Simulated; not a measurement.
HO, charge -1, singlet, at a GFN2-xTB geometry (a state made from the parent by changing its charge) (a gas-phase anion, which may not be bound at this level). Base run: R2SCAN/STO-3G.

Here is a job for the program.
Input:
```yaml
crystal:
  periodic: [false, false, false]
  atoms:
    - {symbol: O, position_ang: [-0.00000000, -0.00000000, -0.10875415]}
    - {symbol: H, position_ang: [0.00000000, 0.00000000, 0.87003317]}
basis:
  gaussian:
    orbitals: STO-3G
hamiltonian:
  xc: r2scan
total_charge: -1
```

Each row names what was changed in the base input (with any setting that the change needs).

```tsv
change	ΔE vs base (kcal/mol)	<S^2>	outcome
base	0.000	0.000	converged
charge = 0; multiplicity = 4	84.4	3.750	converged
charge = 0; multiplicity = 2	…	…	converged
charge = 1; multiplicity = 1	158.1	0.000	converged
reference = unrestricted	0.000	0.000	converged
charge = -2; multiplicity = 2	755.1	0.750	converged
charge = -1; multiplicity = 3	…	…	converged
charge = -1; multiplicity = 5	-	-	input refused
charge = -1; multiplicity = 5; reference = restricted open-shell	-	-	input refused
charge = 0; multiplicity = 4; reference = restricted open-shell	84.4	3.750	converged
```

**Question.** What belongs in the gaps?

**Answer.** 
- charge = 0; multiplicity = 2, ΔE vs base (kcal/mol): -166.3
- charge = 0; multiplicity = 2, <S^2>: 0.751
- charge = -1; multiplicity = 3, ΔE vs base (kcal/mol): 204.3
- charge = -1; multiplicity = 3, <S^2>: 2.000

All states are at the same geometry, so the differences are vertical. Another spin state of an ion may lie lower. Anions depend strongly on diffuse functions, and one that lies above the neutral species isn't bound at this level. A row whose <S^2> is well above S(S+1) is a mixture of spin states.

- charge = -1; multiplicity = 5: ended with `Error: 7 electrons of one spin do not fit in 6 independent orbitals`
- charge = -1; multiplicity = 5; reference = restricted open-shell: ended with `Error: 7 electrons of one spin do not fit in 6 independent orbitals`
